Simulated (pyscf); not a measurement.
Substitution at C: `[Cl][GaH]` [doublet] + `[CH4]` → `[CH3][GaH][Cl]` + `[H]` [doublet]

Gas phase, doublet surface, charge 0. Bonds broken: C5–H6. Bonds formed: Ga2–C5. Single points on ωB97X-D3(BJ)/def2-SVP structures (PySCF, gas phase).

Transition state (Å):

```xyz
8

Cl    -1.5291     0.8806     2.4021
Ga    -1.9800    -0.0117     0.4722
H      0.0559     1.1375    -0.4451
H     -3.1633    -1.0574     0.4976
C     -0.4195     0.3164    -0.9880
H      0.8001     0.4216    -1.9263
H     -0.0438    -0.7052    -0.8489
H     -1.0230     0.5266    -1.8734
```

One imaginary mode, 1550i cm⁻¹; descent along it reached the two sides named.

```
bond    change  reactant side (Å)  saddle  product side
------  ------  -----------------  ------  ------------
C5–H6   breaks              1.099   1.542           3.8
Ga2–C5   forms                3.1   2.162         1.951
```

Electronic energies relative to the separated reactants (eV):

```tsv
level	barrier	reaction energy	reverse barrier
ωB97X-D3(BJ)/def2-TZVP	2.23	+1.30	0.93
PBE/def2-TZVP	1.95	+1.48	0.47
r²SCAN/def2-TZVP	1.99	+1.49	0.50
B3LYP-D3(BJ)/def2-TZVP	2.16	+1.60	0.56
PBE0-D3(BJ)/def2-TZVP	2.06	+1.39	0.66
M06-2X/def2-TZVP	2.27	+1.47	0.80
ωB97M-D3(BJ)/def2-TZVP	2.31	+1.47	0.84
HF/def2-TZVP	2.87	+1.40	1.46
```

With ωB97M-D3(BJ)/def2-TZVP energies and thermal terms (ideal gas, 1 atm, RRHO with modes under 100 cm⁻¹ raised to 100, one conformer, R ln 2 for chiral ones without a mode under 150 cm⁻¹), in eV:

```json
[
 {"T (K)": "298", "ΔH‡": "2.15", "ΔG‡": "2.52", "ΔH": "+1.29"},
 {"T (K)": "600", "ΔH‡": "2.20", "ΔG‡": "2.87", "ΔH": "+1.36"},
 {"T (K)": "900", "ΔH‡": "2.25", "ΔG‡": "3.19", "ΔH": "+1.43"},
 {"T (K)": "1200", "ΔH‡": "2.30", "ΔG‡": "3.50", "ΔH": "+1.50"}
]
```

This saddle turned up in a search for another step; its sides and bond changes are read from the two ends of the descent. One saddle was located; it need not be the lowest between these sides. The structure used for `[CH3][GaH][Cl]` keeps one small imaginary mode (16i cm⁻¹), so no reaction free energy is given. The angle at the attacked C is 173°. Elements up to Kr have no core potential and no relativistic terms here.
